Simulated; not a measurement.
Saddle point of C3H7NO, closed shell (C₃H₇NO (COC(C)=N) → C₃H₇NO (C=C(N)OC); bonds formed: H1–N6; bonds broken: H1–C2), PBE0-D4/def2-TZVP structure:

| atom | x (Å) | y (Å) | z (Å) |
| --- | --- | --- | --- |
| H1 | -0.4537 | -1.7988 | -0.7691 |
| C2 | 1.0365 | -1.4770 | -0.6993 |
| C3 | 0.2348 | -0.3909 | -0.2391 |
| O4 | 0.6806 | 0.6946 | 0.3667 |
| C5 | -0.2790 | 1.5519 | 0.9682 |
| N6 | -1.0316 | -0.7124 | -0.4332 |
| H7 | 1.1134 | -1.4951 | -1.7855 |
| H8 | 1.9726 | -1.7037 | -0.1964 |
| H9 | -0.7797 | 2.1613 | 0.2116 |
| H10 | 0.2688 | 2.2026 | 1.6471 |
| H11 | -1.0190 | 0.9672 | 1.5206 |
| H12 | -1.7437 | 0.0004 | -0.5915 |

Energies are electronic, without zero-point energy. Barriers and step energies count from the start structure reached by relaxing down the imaginary mode; all methods use the PBE0-D4 structures, on which another method's saddle can fall below an end. Basis: def2-TZVPP, with def2-QZVPP for the basis limit; cores frozen in the correlated methods. B3LYP uses VWN-RPA correlation. Extrapolation: Hartree–Fock as exp(−7.88 √X), correlation as X^−2.97.

```tsv
method	barrier (eV)	step energy (eV)
SPW92	2.398	0.514
PBE-D4	2.615	0.580
BLYP-D4	2.766	0.574
r2SCAN-D4	2.802	0.596
B97M-V	2.936	0.615
PBE0-D4	2.823	0.564
B3LYP-D4	2.921	0.558
r2SCAN0-D4	?	0.573
BHLYP-D4	3.172	0.550
CAM-B3LYP-D4	2.988	0.562
wB97X-V	?	0.611
wB97M-V	2.942	0.575
B2PLYP	2.971	0.599
PBE-QIDH	2.969	0.595
RPA on PBE	3.005	0.648
HF	3.600	0.593
MP2	?	0.617
CCSD	3.145	0.607
CCSD(T)	3.029	0.621
```

Fill in the withheld barriers. (An estimate is asked for; the value comes from the calculation.)

The calculation gives: r2SCAN0-D4 2.934; wB97X-V 3.015; MP2 2.951 eV. Each is the energy of the saddle less that of the start structure, by the same method.

For comparison, the barrier by CCSD(T) at an estimated basis limit (MP2 extrapolated from triple and quadruple zeta, plus CCSD(T) − MP2 in triple zeta) is 3.007 eV.

No T1 diagnostic of these runs exceeds 0.015.

For scale, one of the runs: CCSD(T)/def2-TZVPP, 253 basis functions (an equivalent command: `dft run in.yaml --threads 4`). Hardware: 4 CPU threads, shared host. Wall time 2.2 min; peak host memory 6 GiB.
